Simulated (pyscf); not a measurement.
**Substitution at C: trimethylaluminium (H₃C–Al(CH₃)–CH₃) + methyl (CH₃•) → ethane (H₃C–CH₃) + [H₃C–Al–CH₃]•**

Gas phase, doublet surface, charge 0. Bonds broken: C1–Al2. Bonds formed: C1–C14. PySCF, gas phase, ωB97X-D3(BJ)/def2-SVP geometries.

Transition state (Å):

```xyz
17

C      0.7387    -0.6309     0.3213
Al    -0.9379     0.2203     1.3420
C     -2.6904    -0.1340     0.5067
C     -0.6242     2.0022     2.1302
H      1.5375    -0.4559     1.0413
H      0.3933     0.2016    -0.3202
H      0.3760    -1.6404     0.1307
H     -3.4993    -0.0725     1.2563
H     -2.9216     0.6283    -0.2601
H     -2.7635    -1.1234     0.0256
H     -0.8639     2.8022     1.4058
H      0.4114     2.1613     2.4735
H     -1.2860     2.1648     2.9996
C      2.1202    -0.8199    -1.1995
H      1.5435    -1.0179    -2.1118
H      2.7386    -1.6692    -0.8859
H      2.6712     0.1286    -1.2301
```

One imaginary mode, 1219i cm⁻¹; descent along it reached the two sides named.

```csv
bond,change,reactant side (Å),saddle,product side
C1–Al2,breaks,1.961,2.139,3.2
C1–C14,forms,4.0,2.063,1.526
```

Electronic energies relative to the separated reactants (kcal/mol):

```csv
level,barrier,reaction energy,reverse barrier
ωB97X-D3(BJ)/def2-TZVP,35.8,-11.0,46.8
PBE/def2-TZVP,22.4,-15.5,37.9
r²SCAN/def2-TZVP,27.8,-10.2,38.0
B3LYP-D3(BJ)/def2-TZVP,29.8,-11.9,41.7
PBE0-D3(BJ)/def2-TZVP,28.4,-13.9,42.2
M06-2X/def2-TZVP,31.8,-13.1,44.9
ωB97M-D3(BJ)/def2-TZVP,35.2,-10.3,45.5
HF/def2-TZVP,54.0,-7.2,61.2
```

With ωB97M-D3(BJ)/def2-TZVP energies and thermal terms (ideal gas, 1 atm, RRHO with modes under 100 cm⁻¹ raised to 100, one conformer, R ln 2 for chiral ones without a mode under 150 cm⁻¹), in kcal/mol:

| T (K) | ΔH‡ | ΔG‡ | ΔH | ΔG |
|---|---|---|---|---|
| 298 | 37.4 | 47.4 | -5.9 | -4.6 |
| 600 | 37.3 | 57.6 | -7.4 | -2.7 |
| 900 | 37.6 | 67.8 | -8.3 | -0.1 |
| 1200 | 38.1 | 77.8 | -8.8 | +2.8 |

This is the saddle that the search found; another between the same sides may lie lower. The angle at the attacked C is 156°.
